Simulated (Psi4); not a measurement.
# wB97X-V/aug-cc-pVDZ run of B2H4F− (SMILES B[BH2-]F)

What is the vertical ionisation energy of B2H4F− at wB97X-V/aug-cc-pVDZ? Input form: an ASE script.

The results are computed with Psi4 1.11.

## Step 1: The system as given

B2H4F− has 7 atoms, charge -1, and is taken as a singlet. As SMILES, `B[BH2-]F`. The coordinates come from a GFN2-xTB relaxation.

Bond lengths: B1–B2 1.681 Å, B2–F3 1.482 Å, B1–H4 1.197 Å, B1–H5 1.194 Å, B2–H6 1.236 Å, B2–H7 1.237 Å. Angles: B1–B2–F3 115.0°, B1–B2–H6 111.7°, B1–B2–H7 111.7°, F3–B2–H6 105.7°, F3–B2–H7 105.6°, B2–B1–H4 120.9°, B2–B1–H5 127.4°, H6–B2–H7 106.6°, H4–B1–H5 111.7°.

## Step 2: The energy at wB97X-V/aug-cc-pVDZ

run.py reads:

```python
import numpy as np
from ase.calculators.psi4 import Psi4
from ase import Atoms

a = Atoms(['B', 'B', 'F', 'H', 'H', 'H', 'H'], positions=[
    [-0.557490, -0.547080, -0.606600],
    [0.368860, 0.392230, 0.434760],
    [1.833710, 0.217080, 0.299000],
    [-1.752900, -0.488230, -0.588920],
    [-0.165490, -1.324120, -1.424330],
    [0.111990, 0.150390, 1.619360],
    [0.161310, 1.599740, 0.266740],
])
calc = Psi4(atoms=a, method='wb97x-v', basis='aug-cc-pVDZ', memory='1600MB', num_threads=1, charge=-1, multiplicity=1, label='calc', reference='rks')
calc.psi4.set_options({'puream': True, 'e_convergence': 1e-09, 'd_convergence': 1e-08, 'scf_type': 'pk', 'dft_radial_points': 99, 'dft_spherical_points': 590})
a.calc = calc

print(f'energy: {a.get_potential_energy():.6f} eV')
```

Command:

```console
$ python run.py
```

calc.dat:

```text
[...]
  Running in c1 symmetry.
[...]
  Nuclear repulsion =   54.246339642168934
[...]
  Multiplicity = 1
[...]
  Nalpha       = 12
  Nbeta        = 12
[...]
    Number of basis functions: 105
[...]
   @RKS iter   1:  -151.78655718191004   -9.80300e-01   4.84571e-03 DIIS/ADIIS
[...]
   @RKS iter  11:  -151.94734895680577   -2.44427e-11   6.73200e-09 DIIS
[...]
    Orbital Energies [Eh]
    ---------------------
    Doubly Occupied:
       1A    -24.496835     2A     -6.642518     3A     -6.604389
       4A     -1.028552     5A     -0.453317     6A     -0.383572
       7A     -0.299505     8A     -0.291175     9A     -0.271550
      10A     -0.238665    11A     -0.165504    12A     -0.139425
[...]
  @RKS Final Energy:  -151.94734895680577
   => Energetics <=
    Nuclear Repulsion Energy =             54.2463396421689339
    One-Electron Energy =                -321.1000930716024868
    Two-Electron Energy =                 128.7776992451921956
    DFT Exchange-Correlation Energy =     -13.9687418901914775
    Empirical Dispersion Energy =           0.0000000000000000
    VV10 Nonlocal Energy =                  0.0974471176270444
    Total Energy =                       -151.9473489568057687
[...]
 Multipole Moments:
 ------------------------------------------------------------------------------------
     Multipole            Electronic (a.u.)      Nuclear  (a.u.)        Total (a.u.)
 ------------------------------------------------------------------------------------
 L = 1.  Multiply by 2.5417464519 to convert [e a0] to [Debye]
 Dipole X            :          3.9959818           -3.7130195            0.2829623
 Dipole Y            :         -0.1479037           -0.1624810           -0.3103847
 Dipole Z            :         -0.0108806           -0.3104543           -0.3213349
 Magnitude           :                                                    0.5288312
[...]
```

Standard output:

```text
energy: -4134.697968 eV
```

Run time: 1.9 min. Hardware: 1 thread of Intel Xeon Platinum 8488C (Sapphire Rapids), shared host; peak memory 0.8 GiB.

## Step 3: Doublet neutral B2H4F, same level

run_ase.py reads:

```python
import numpy as np
from ase.calculators.psi4 import Psi4
from ase import Atoms

atoms = Atoms(['B', 'B', 'F', 'H', 'H', 'H', 'H'], positions=[
    [-0.557490, -0.547080, -0.606600],
    [0.368860, 0.392230, 0.434760],
    [1.833710, 0.217080, 0.299000],
    [-1.752900, -0.488230, -0.588920],
    [-0.165490, -1.324120, -1.424330],
    [0.111990, 0.150390, 1.619360],
    [0.161310, 1.599740, 0.266740],
])
calc = Psi4(atoms=atoms, method='wb97x-v', basis='aug-cc-pVDZ', memory='1600MB', num_threads=1, charge=0, multiplicity=2, label='b2fh4', reference='uks')
calc.psi4.set_options({'puream': True, 'e_convergence': 1e-09, 'd_convergence': 1e-08, 'scf_type': 'pk', 'dft_radial_points': 99, 'dft_spherical_points': 590, 'maxiter': 200})
atoms.calc = calc

print(f'energy: {atoms.get_potential_energy():.6f} eV')
```

Command:

```console
$ python run_ase.py
```

b2fh4.dat:

```text
[...]
  Running in c1 symmetry.
[...]
  Nuclear repulsion =   54.246339642168934
[...]
  Multiplicity = 2
[...]
  Nalpha       = 12
  Nbeta        = 11
[...]
    Number of basis functions: 105
[...]
   @UKS iter   1:  -151.75626218645311   -9.50005e-01   2.85361e-03 ADIIS/DIIS
[...]
   @UKS iter  17:  -151.80927176857307   -4.41958e-11   5.69862e-09 DIIS
[...]
   @S^2 Observed:                7.541009980E-01
[...]
    Orbital Energies [Eh]
    ---------------------
    Alpha Occupied:
       1A    -24.771510     2A     -6.939995     3A     -6.896098
       4A     -1.295189     5A     -0.732065     6A     -0.636785
       7A     -0.566479     8A     -0.549594     9A     -0.543284
      10A     -0.483079    11A     -0.437497    12A     -0.429188
    Alpha Virtual:
      13A     -0.017821    14A      0.037215    15A      0.046450
      16A      0.053275    17A      0.062182    18A      0.072482
      19A      0.075650    20A      0.082331    21A      0.090791
      22A      0.105270    23A      0.122957    24A      0.140541
      25A      0.145799    26A      0.178605    27A      0.226293
[...]
  @UKS Final Energy:  -151.80927176857307
   => Energetics <=
    Nuclear Repulsion Energy =             54.2463396421689339
    One-Electron Energy =                -314.9904721788420829
    Two-Electron Energy =                 122.6525187584832111
    DFT Exchange-Correlation Energy =     -13.8122537396911316
    Empirical Dispersion Energy =           0.0000000000000000
    VV10 Nonlocal Energy =                  0.0945957493079853
    Total Energy =                       -151.8092717685730690
[...]
 Multipole Moments:
 ------------------------------------------------------------------------------------
     Multipole            Electronic (a.u.)      Nuclear  (a.u.)        Total (a.u.)
 ------------------------------------------------------------------------------------
 L = 1.  Multiply by 2.5417464519 to convert [e a0] to [Debye]
 Dipole X            :          2.8655411           -3.7130195           -0.8474784
 Dipole Y            :         -0.0752803           -0.1624810           -0.2377612
 Dipole Z            :          0.0242927           -0.3104543           -0.2861617
 Magnitude           :                                                    0.9255477
[...]
```

The script printed:

```text
energy: -4130.940696 eV
```

Run time: 3.1 min. Hardware: 1 thread of Intel Xeon Platinum 8488C (Sapphire Rapids), shared host; peak memory 0.81 GiB.

## Step 4: What came out

At wB97X-V/aug-cc-pVDZ:

| quantity | value |
| --- | --- |
| singlet B2H4F−: total energy | -151.94735 Eh |
| singlet B2H4F−: HOMO energy | -3.79 eV |
| singlet B2H4F−: LUMO energy | 3.91 eV |
| singlet B2H4F−: HOMO–LUMO gap (to an unbound level, set by the basis) | 7.71 eV |
| doublet neutral B2H4F: total energy | -151.80927 Eh |
| doublet neutral B2H4F: dipole moment | 2.35 D |
| doublet neutral B2H4F: HOMO energy (highest over α and β) | -11.28 eV |
| doublet neutral B2H4F: LUMO energy (lowest over α and β) | -3.78 eV |
| doublet neutral B2H4F: ⟨S²⟩ | 0.754 |
| vertical detachment energy (to the doublet neutral) | 3.757 eV |

**Reading.** Removing an electron at fixed nuclei costs 3.76 eV (363 kJ/mol). −ε(HOMO) before ionisation, 3.79 eV, is 0.04 eV above this ionisation energy.
